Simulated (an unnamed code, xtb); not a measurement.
Stretching the C1–O2 bond in CH2O (SMILES C=O) (multiplicity 1 held, fragments rigid). Energies count from the point at 1.199 Å.
Geometry at that point (charge 0, multiplicity 1):
```xyz
4

C     -0.5167     0.0983     0.0005
O      0.6610    -0.1258    -0.0006
H     -1.2694    -0.7141     0.0007
H     -0.9186     1.1303     0.0013
```

R- and RO- levels are restricted; in cc, def2 and unpolarised 6-31G sets they are followed outwards from rest. U- levels take the lowest unrestricted solution at each point, which mixes spins at long bonds. Curves can end on different states.

Correlated levels freeze the cores.

Run with the unnamed code (Gaussian basis) for Hartree–Fock, density functionals and correlated methods; xtb for the GFN methods. Each number belongs to the level named beside it. The GFN methods have no spin term and hold the electronic entropy of 300 K.

Question: One of these levels gives 4.416 eV for the energy at R = 3.836 Å. Which one is it?
(A) GFN2-xTB
(B) R-HF/cc-pVDZ
(C) U-HF/cc-pVDZ
(D) U-MP2/cc-pVDZ

Answer: C, U-HF/cc-pVDZ. The others give 11.424 (GFN2-xTB), 9.034 (R-HF/cc-pVDZ), 7.693 (U-MP2/cc-pVDZ)

Doubts at one or more of the structures used: a restricted determinant that unrestricted orbitals would lower (R-HF/cc-pVDZ); a spin-contaminated determinant (U-HF/cc-pVDZ, U-MP2/cc-pVDZ).

The unnamed code is a program for electronic structure.
